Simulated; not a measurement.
The cluster C4. Total charge 0; triplet. Geometry PBE-D4/def2-TZVPD, that of the charge -1 doublet; atoms count from 1.

```tsv
atom	x (Å)	y (Å)	z (Å)
C1	-0.3602	-0.5315	0.1892
C2	1.0515	1.5515	-0.5522
C3	-1.0515	-1.5515	0.5521
C4	0.3602	0.5315	-0.1892
```

The structure comes from a short search, and lower isomers may exist.

**Question.** Estimate the Mulliken populations from the PBE0/def2-TZVPD orbitals of the program.

**Answer.** 
| atom | charge (e) | spin (α − β) |
| --- | --- | --- |
| C1 | 0.65 | 0.43 |
| C2 | -0.65 | 0.57 |
| C3 | -0.65 | 0.57 |
| C4 | 0.65 | 0.43 |
Mulliken values depend strongly on the basis. With diffuse functions, as here, like atoms can get unlike values, and bond orders can come out too low or too high.

**Question.** Where does the spin sit?

**Answer.** Summed by element: C 2.00, of 2 unpaired in all. Largest on single atoms: C2 0.57, C3 0.57, C1 0.43.

**Question.** And the Mayer bond orders between heavy atoms (over 0.3)?

**Answer.** C1–C3 0.81 (1.28 Å); C1–C4 1.57 (1.34 Å); C2–C4 0.81 (1.28 Å).
